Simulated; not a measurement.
Ideal-gas functions of BFH₃N (`NBF`) at 298.15 K and 1 bar, from a frequency run at PBE0-D4/def2-TZVP.

Molar mass 46.84 g/mol, point group Cs (symmetry number 1), electronic degeneracy 1, moments of inertia 8.299, 51.328, 59.627 u Å². Harmonic wavenumbers (cm⁻¹, unscaled): 437, 509, 624, 880, 919, 1083, 1192, 1431, 1631, 2636, 3628, 3736.

Use S(trans) = R[1.5 ln M + 2.5 ln T − 1.1517]; rotational temperatures θ = 24.2544 K / I; S(rot) = R[ln(√π/σ · √(T³/θAθBθC)) + 1.5]; for each mode x = 1.438777 ν̃/T, S = R[x/(eˣ − 1) − ln(1 − e⁻ˣ)] and H = RT x/(eˣ − 1); 1 cm⁻¹ = 0.0119627 kJ/mol; R = 8.31446 J/(mol·K).

Problem. By hand: the entropy, in J/(mol·K).

Solution. Translation 156.8. Rotation: θ = 2.9226, 0.4725, 0.4068 K, giving 90.7. Vibration, mode by mode: 3.50, 2.66, 1.72, 0.63, 0.54, 0.28, 0.18, 0.07, 0.03, 0.00, 0.00, 0.00, in all 9.6. Electronic 0.0. Sum 257.1 J/(mol·K).

Problem. By hand: H − E and G − E in kJ/mol, counted from the electronic energy.

Solution. Zero-point energy ½ × 18706 × 0.0119627 = 111.9; thermal vibration 2.1; translation, rotation and pV give 4 RT = 9.9. H − E = 123.9 kJ/mol, and G − E = 123.9 − 298.15 × 257.1/1000 = 47.2 kJ/mol.

Vibration gives 4 % of the entropy. The sum counts one conformer and one mirror image; others add a mixing term.

Wall-clock times of runs on this molecule (6 atoms): PBE0-D4/def2-TZVP relaxation, 3 s; PBE0-D4/def2-TZVP vibrational analysis, 11 s. They ran on 2 threads (processor not recorded). The program was a development build.
